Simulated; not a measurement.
The input, for the program:

```yaml
crystal:
  periodic: [false, false, false]
  atoms:
    - {symbol: Al, position_ang: [0.000000, 0.000000, -0.303687]}
    - {symbol: Al, position_ang: [0.000000, 0.000000, -2.980625]}
    - {symbol: H, position_ang: [0.000000, 0.000000, 3.284313]}
basis:
  gaussian: {orbitals: cc-pVDZ}
magnetization: {spin_polarized: true, initial_magnetization: 1}
correlation: {method: ccsdt_q, electrons: outside_noble_gas}
```

```sh
$ dft run in.yaml --threads 1 --pin off --events-out ev --progress --plain --max-ram 2393MiB
```

The program prints:

```
729 factors; integrals over basis functions are off by at most 2.2e-7 eV
mean field evaluation 1: about -13173.4427 eV, gradient 8.8e0 eV
mean field evaluation 2: about -13173.4492 eV, gradient 8.8e0 eV
mean field evaluation 4: about -13175.5334 eV, gradient 1.8e0 eV
mean field evaluation 8: about -13175.6675 eV, gradient 5.7e-1 eV
mean field evaluation 16: about -13177.7063 eV, gradient 3.7e-1 eV
mean field evaluation 32: about -13177.7846 eV, gradient 1.4e-3 eV
mean field evaluation 64: about -13177.4096 eV, gradient 4.1e-1 eV
mean field evaluation 96: about -13176.7645 eV, gradient 4.7e-1 eV
mean field evaluation 128: about -13177.7107 eV, gradient 1.3e-2 eV
mean field evaluation 160: about -13175.6549 eV, gradient 7.6e-4 eV
...
cycle   2  -3.15381027 eV  change    1.3e-7 eV  update   6.4e-7
cycle   3  -3.15381005 eV  change    2.2e-7 eV  update   6.2e-7
cycle   4  -3.15380981 eV  change    2.4e-7 eV  update   5.8e-7
cycle   5  -3.15380966 eV  change    1.5e-7 eV  update   5.5e-7
cycle   6  -3.15380925 eV  change    4.2e-7 eV  update   5.2e-7
cycle   7  -3.15380830 eV  change    9.5e-7 eV  update   4.5e-7
cycle   8  -3.15380744 eV  change    8.7e-7 eV  update   3.3e-7
cycle   9  -3.15380685 eV  change    5.8e-7 eV  update   2.3e-7
cycle  10  -3.15380666 eV  change    1.9e-7 eV  update   1.7e-7
cycle  11  -3.15380659 eV  change    6.9e-8 eV  update   1.4e-7
perturbative correction -0.01512214 eV, -0.0005557284 hartree
Total energy: -13180.93357948 eV, -484.3903746882 hartree
```

Ran on 1 thread of Intel Xeon Platinum 8488C, shared host: 25 s wall, 0.22 GiB peak host memory.
